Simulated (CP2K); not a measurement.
# C3H4 (allene) at PBE/DZVP-MOLOPT-SR-GTH (core potential)

Aim: the vertical ionisation energy of C3H4 (allene) at PBE/DZVP-MOLOPT-SR-GTH (core potential), from 2 runs. 

The calculation is run with CP2K 2026.2.

1 further run of the same task is left out (set aside as unsound or not needed).

### Step 1. The molecule

The species is C3H4 (7 atoms), meant as a singlet with charge 0. As SMILES, `C=C=C`. Geometry: relaxed at PBE0-D4/def2-TZVP.

Bond lengths: C1–C2 1.299 Å, C2–C3 1.299 Å, C1–H4 1.085 Å, C1–H5 1.085 Å, C3–H6 1.085 Å, C3–H7 1.085 Å. Angles: C1–C2–C3 180.0°, C2–C1–H4 121.1°, C2–C1–H5 121.1°, C2–C3–H6 121.1°, C2–C3–H7 121.1°, H4–C1–H5 117.7°, H6–C3–H7 117.7°.

### Step 2. The energy at PBE/DZVP-MOLOPT-SR-GTH (core potential)

job.inp reads:

```
&FORCE_EVAL
    METHOD QUICKSTEP
    &DFT
        BASIS_SET_FILE_NAME BASIS_MOLOPT
        POTENTIAL_FILE_NAME GTH_POTENTIALS
        CHARGE 0
        MULTIPLICITY 1
        &QS
            METHOD GPW
            EPS_DEFAULT 1.0E-10
        &END QS
        &MGRID
            CUTOFF 400
            REL_CUTOFF 50
            NGRIDS 4
        &END MGRID
        &POISSON
            PERIODIC NONE
            POISSON_SOLVER MULTIPOLE
        &END POISSON
        &SCF
            SCF_GUESS ATOMIC
            EPS_SCF 1.0E-06
            MAX_SCF 150
            ADDED_MOS 5
            &DIAGONALIZATION
                ALGORITHM STANDARD
            &END DIAGONALIZATION
            &MIXING
                METHOD DIRECT_P_MIXING
                ALPHA 0.4
            &END MIXING
        &END SCF
        &XC
            &XC_FUNCTIONAL PBE
            &END XC_FUNCTIONAL
        &END XC
        &PRINT
            &MOMENTS
                PERIODIC F
                REFERENCE COM
                MAX_MOMENT 1
            &END MOMENTS
            &MO ON
                ENERGIES T
                OCCUPATION_NUMBERS T
                NDIGITS 6
                &EACH
                    QS_SCF 0
                &END EACH
                ADD_LAST NUMERIC
            &END MO
            &HIRSHFELD OFF
            &END HIRSHFELD
        &END PRINT
    &END DFT
    &SUBSYS
        &CELL
            ABC [angstrom] 10.8 9.2 10
            PERIODIC NONE
        &END CELL
        &COORD
            SCALED T
            C    0.40942176   0.52251793   0.41018150
            C    0.50600231   0.48654837   0.48023050
            C    0.60258194   0.45057880   0.55028050
            H    0.32595787   0.45690707   0.41180550
            H    0.40946435   0.61919728   0.34804950
            H    0.67404213   0.38080272   0.50911550
            H    0.61454583   0.48928424   0.65195050
        &END COORD
        &KIND C
            BASIS_SET DZVP-MOLOPT-SR-GTH-q4
            POTENTIAL GTH-PBE-q4
        &END KIND
        &KIND H
            BASIS_SET DZVP-MOLOPT-SR-GTH-q1
            POTENTIAL GTH-PBE-q1
        &END KIND
    &END SUBSYS
&END FORCE_EVAL
&GLOBAL
    PROJECT job
    RUN_TYPE ENERGY
    PRINT_LEVEL MEDIUM
&END GLOBAL
```

Started as:

```console
$ OMP_NUM_THREADS=1 cp2k.psmp job.inp > job.out
```

Standard output:

```text
CP2K| version string:                                       CP2K version 2026.2
[...]
 GLOBAL| Method name                                                        CP2K
[...]
 GLOBAL| Run type                                                         ENERGY
[...]
 DFT| Spin restricted Kohn-Sham (RKS) calculation                            RKS
 DFT| Multiplicity                                                             1
[...]
 DFT| Charge                                                                   0
[...]
 FUNCTIONAL| PBE:
 QS| Method:                                                                 GPW
[...]
 QS| Density cutoff [a.u.]:                                                200.0
[...]
 QS| Relative density cutoff [a.u.]:                                        25.0
[...]
                             - Atoms:                                          7
[...]
                             - Spherical basis functions:                     59
[...]
 Number of electrons:                                                         16
[...]
     1 P_Mix/Diag. 0.40E+00    1.2     0.89427324       -18.5470940620 -1.85E+01
[...]
    12 DIIS/Diag.  0.55E-06    1.3     0.00000038       -19.3717786071 -4.85E-12
  *** SCF run converged in    12 steps ***
[...]
  Overlap energy of the core charge distribution:               0.00000522032192
  Self energy of the core charge distribution:                -45.64691961577320
  Core Hamiltonian energy:                                     14.45145533968908
  Hartree energy:                                              18.41187645150020
  Exchange-correlation energy:                                 -6.58819600287195
  Total energy:                                               -19.37177860713395
[...]
                     Mulliken Population Analysis
 #  Atom  Element  Kind  Atomic population                           Net charge
       1     C        1          4.187376                             -0.187376
       2     C        1          3.864990                              0.135010
       3     C        1          4.187310                             -0.187310
       4     H        2          0.940145                              0.059855
       5     H        2          0.940033                              0.059967
       6     H        2          0.940124                              0.059876
       7     H        2          0.940022                              0.059978
 # Total charge                             16.000000                 -0.000000
[...]
  Dipole moment [Debye]
    X= -0.5036022E-03 Y=  0.2647649E-03 Z=  0.2400272E-02  Total=      0.0024668
 ENERGY| Total FORCE_EVAL ( QS ) energy [hartree]            -19.371778607133951
[...]
```

Wall time 17 s (1 thread of Arm Neoverse V1, shared host); peak memory 0.82 GiB.

### Step 3. The doublet cation

molecule.inp reads:

```
&GLOBAL
  PROJECT molecule
  RUN_TYPE ENERGY
  PRINT_LEVEL MEDIUM
&END GLOBAL

&FORCE_EVAL
  METHOD Quickstep
  &DFT
    BASIS_SET_FILE_NAME BASIS_MOLOPT
    POTENTIAL_FILE_NAME GTH_POTENTIALS
    CHARGE 1
    MULTIPLICITY 2
    UKS T
    # Quickstep
    &QS
      METHOD GPW
      EPS_DEFAULT 1.0E-10
    &END QS
    # real-space grids
    &MGRID
      CUTOFF 400
      REL_CUTOFF 50
      NGRIDS 4
    &END MGRID
    &POISSON
      PERIODIC NONE
      POISSON_SOLVER MULTIPOLE
    &END POISSON
    # SCF settings
    &SCF
      SCF_GUESS ATOMIC
      EPS_SCF 1.0E-06
      MAX_SCF 50
      &OT
        MINIMIZER DIIS
        PRECONDITIONER FULL_ALL
      &END OT
      &OUTER_SCF
        EPS_SCF 1.0E-06
        MAX_SCF 5
      &END OUTER_SCF
    &END SCF
    &XC
      &XC_FUNCTIONAL PBE
      &END XC_FUNCTIONAL
    &END XC
    # extra output
    &PRINT
      &MOMENTS
        PERIODIC F
        REFERENCE COM
        MAX_MOMENT 1
      &END MOMENTS
      &MO_CUBES
        NLUMO 3
        NHOMO -1
        WRITE_CUBE F
      &END MO_CUBES
      &HIRSHFELD OFF
      &END HIRSHFELD
    &END PRINT
  &END DFT
  &SUBSYS
    &CELL
      ABC 10.8 9.2 10
      PERIODIC NONE
    &END CELL
    &COORD
      SCALED T
      C    0.40942176   0.52251793   0.41018150
      C    0.50600231   0.48654837   0.48023050
      C    0.60258194   0.45057880   0.55028050
      H    0.32595787   0.45690707   0.41180550
      H    0.40946435   0.61919728   0.34804950
      H    0.67404213   0.38080272   0.50911550
      H    0.61454583   0.48928424   0.65195050
    &END COORD
    &KIND C
      BASIS_SET DZVP-MOLOPT-SR-GTH-q4
      POTENTIAL GTH-PBE-q4
    &END KIND
    &KIND H
      BASIS_SET DZVP-MOLOPT-SR-GTH-q1
      POTENTIAL GTH-PBE-q1
    &END KIND
  &END SUBSYS
&END FORCE_EVAL
```

Started as:

```console
$ OMP_NUM_THREADS=1 cp2k.psmp -i molecule.inp > molecule.out 2>&1
```

Standard output:

```text
CP2K| version string:                                       CP2K version 2026.2
[...]
 GLOBAL| Method name                                                        CP2K
[...]
 GLOBAL| Run type                                                         ENERGY
[...]
 DFT| Spin unrestricted (spin-polarized) Kohn-Sham calculation               UKS
 DFT| Multiplicity                                                             2
[...]
 DFT| Charge                                                                   1
[...]
 FUNCTIONAL| PBE:
 QS| Method:                                                                 GPW
[...]
 QS| Density cutoff [a.u.]:                                                200.0
[...]
 QS| Relative density cutoff [a.u.]:                                        25.0
[...]
                             - Atoms:                                          7
[...]
                             - Spherical basis functions:                     59
[...]
 Number of electrons:                                                          8
[...]
     1 OT DIIS     0.15E+00    2.0     0.11821193       -17.5990561747 -1.76E+01
[...]
    40 OT DIIS     0.15E+00    2.1     0.00000098       -19.0038951918 -2.92E-09
  *** SCF run converged in    40 steps ***
[...]
  Overlap energy of the core charge distribution:               0.00000522032192
  Self energy of the core charge distribution:                -45.64691961577320
  Core Hamiltonian energy:                                     14.13066158283379
  Hartree energy:                                              18.77087384171824
  Exchange-correlation energy:                                 -6.25851622092350
  Total energy:                                               -19.00389519182275
[...]
                     Mulliken Population Analysis
 #  Atom  Element  Kind  Atomic population (alpha,beta) Net charge  Spin moment
       1     C        1         2.119236     1.801765     0.078998     0.317471
       2     C        1         1.983358     1.669256     0.347386     0.314102
       3     C        1         2.118870     1.802238     0.078892     0.316632
       4     H        2         0.444631     0.431726     0.123643     0.012905
       5     H        2         0.444605     0.431696     0.123699     0.012909
       6     H        2         0.444669     0.431667     0.123664     0.013001
       7     H        2         0.444631     0.431650     0.123718     0.012981
 # Total charge and spin        8.000000     7.000000     1.000000     1.000000
[...]
  Dipole moment [Debye]
    X=  0.8619424E-03 Y=  0.5216722E-02 Z= -0.3765786E-03  Total=      0.0053008
[...]
 HOMO - LUMO gap [eV] :    0.396944
 ENERGY| Total FORCE_EVAL ( QS ) energy [hartree]            -19.003895191822750
[...]
```

It took 89 s on 1 thread of Arm Neoverse V1, shared host; peak memory 1 GiB.

### Step 4. Summary of results

Level: PBE/DZVP-MOLOPT-SR-GTH (core potential).

| quantity | value |
| --- | --- |
| singlet C3H4: total energy | -19.37178 Eh |
| singlet C3H4: dipole moment | 0.00 D |
| singlet C3H4: HOMO energy | -6.45 eV |
| singlet C3H4: LUMO energy | -0.49 eV |
| singlet C3H4: HOMO–LUMO gap | 5.96 eV |
| doublet cation: total energy | -19.00390 Eh |
| doublet cation: HOMO energy (highest over α and β) | -13.94 eV |
| doublet cation: LUMO energy (lowest over α and β) | -13.54 eV |
| doublet cation: ⟨S²⟩ | 0.761 |
| vertical ionisation energy (to the doublet cation) | 10.011 eV |

What this shows: The vertical ionisation energy comes to 10.01 eV (966 kJ/mol). −ε(HOMO) before ionisation, 6.45 eV, is 3.56 eV below this ionisation energy.
